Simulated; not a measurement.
Input (RPA@PBE/cc-pVTZ):

Input:
```yaml
crystal:
  periodic: [false, false, false]
  atoms:
    - {symbol: C, position_ang: [-0.86779925, -0.02842753, -0.08465418]}
    - {symbol: O, position_ang: [-0.88803194, -1.05093051, 0.59213902]}
    - {symbol: O, position_ang: [0.14572903, 0.69139384, -0.44565963]}
    - {symbol: H, position_ang: [-1.80224265, 0.42334062, -0.47790280]}
    - {symbol: C, position_ang: [1.53606667, 0.43224451, 0.07324310]}
    - {symbol: H, position_ang: [1.59861714, -0.65948461, 0.19327966]}
    - {symbol: H, position_ang: [2.13244424, 0.68953549, -0.81874536]}
basis:
  gaussian:
    orbitals: cc-pVTZ
hamiltonian:
  xc: pbe
total_charge: -1
magnetization: {spin_polarized: false}
correlation: {method: rpa, electrons: outside_noble_gas}
```

Output:

```
Functional definition: PBE
integrals: 0.18 GiB planned
958 factors; integrals over basis functions are off by at most 9.9e-4 eV
mean field: 0.76 GiB planned
mean field evaluation 1: about -6205.7063 eV, gradient 4.7e1 eV
mean field evaluation 2: about -6205.7006 eV, gradient 4.7e1 eV
mean field evaluation 4: about -6207.4342 eV, gradient 3.8e1 eV
mean field evaluation 8: about -6210.8007 eV, gradient 1.4e0 eV
mean field evaluation 16: about -6210.8036 eV, gradient 1.1e-4 eV
mean field -6210.80359074 eV, -228.2428221259 hartree, gradient 2.5e-6 eV, S^2 0.000000; 1 other end points of the search recorded, 0 dependent functions left out
4 core orbitals not correlated
reference -6180.91747071 eV, -227.1445274721 hartree; 12, 12 occupied and 146, 146 virtual orbitals, 958 factors
Total energy: -6215.55178322 eV, -228.4173149812 hartree
```
